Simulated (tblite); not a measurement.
Species: N-methylpropylamine, C4H11N.
Structure used (GFN2-xTB), in Å, numbered top down from 1:
```
atom  x, y, z in Å
C1    -2.309    0.061   -0.750
C2    -1.141   -0.621   -0.051
C3     0.118    0.239   -0.080
N4     1.174   -0.374    0.704
C5     2.413    0.373    0.666
H6    -3.191   -0.575   -0.731
H7    -2.552    1.000   -0.257
H8    -2.063    0.275   -1.788
H9    -0.933   -1.578   -0.536
H10   -1.397   -0.825    0.990
H11   -0.095    1.216    0.369
H12    0.423    0.415   -1.129
H13    1.336   -1.320    0.368
H14    2.803    0.525   -0.353
H15    3.163   -0.153    1.254
H16    2.244    1.353    1.114
```

All values are computed: GFN2-xTB (tblite) harmonic vibrations without scaling, gas phase. The method is semi-empirical: single wavenumbers can be off by several per cent or more. One conformer, not necessarily the lowest.

Harmonic wavenumbers (cm⁻¹): 95.0, 109.2, 186.6, 230.3, 245.8, 401.6, 420.5, 792.5, 822.5, 911.8, 936.8, 1004.5, 1064.8, 1093.7, 1112.8, 1158.0, 1174.9, 1201.6, 1242.1, 1274.9, 1302.2, 1366.6, 1407.4, 1415.1, 1421.8, 1488.8, 1495.9, 1498.6, 1502.1, 1503.6, 1506.7, 2785.3, 2841.3, 2941.6, 2966.1, 2996.3, 2998.1, 3020.2, 3030.7, 3035.8, 3040.7, 3345.3.

A = 18752, B = 2066, C = 1960 MHz; mass 73.089 u (most abundant isotopes); point group C1, symmetry number 1.

Task: What is the zero-point energy?

Result: Half the sum of the wavenumbers: 32195 cm⁻¹ = 92.05 kcal/mol.

Task: Give the ideal-gas entropy at 500 K and 1 bar in the rigid-rotor, harmonic-oscillator model (classical rotation).

Result: Translation 41.38, rotation 27.39, vibration 28.52: S = 97.3 cal/(mol K).

Task: And Cp and H(500 K) − H(0)?

Result: Cp = 40.23 cal/(mol K), of which vibrations give 32.28 (their classical limit is 42 R = 83.5); H(500 K) − H(0) = 11.65 kcal/mol without the zero-point energy, 7.67 from vibrations.

Task: Which modes carry the vibrational entropy at 500 K?

Result: 95.0 cm⁻¹: 4.57; 109.2 cm⁻¹: 4.30; 186.6 cm⁻¹: 3.25; 230.3 cm⁻¹: 2.84; 245.8 cm⁻¹: 2.72; 401.6 cm⁻¹: 1.81 cal/(mol K); the other 36 give 9.05 together.

Task: What must be added to the electronic energy to get the Gibbs energy at 500 K and 1 bar?

Result: ZPE + [H(500 K) − H(0)] − T·S = 92.05 + 11.65 − 48.65 = 55.05 kcal/mol.

Task: Blend soft modes into free rotors: weight 1/[1 + (100 cm⁻¹/ν̃)⁴] for the oscillator and the rest for a rotor with moment μB/(μ + B), μ = h/(8π²ν), B = 10⁻⁴⁴ kg m². What vibrational entropy results?

Result: 27.42 cal/(mol K) in place of 28.52, which changes −T·S at 500 K by +0.55 kcal/mol.

Hindered rotation and anharmonicity are outside this model. Other conformers, if any are populated, would add a mixing term that is left out. The structure is chiral; the term R ln 2 for an equal mix with its mirror image is left out.
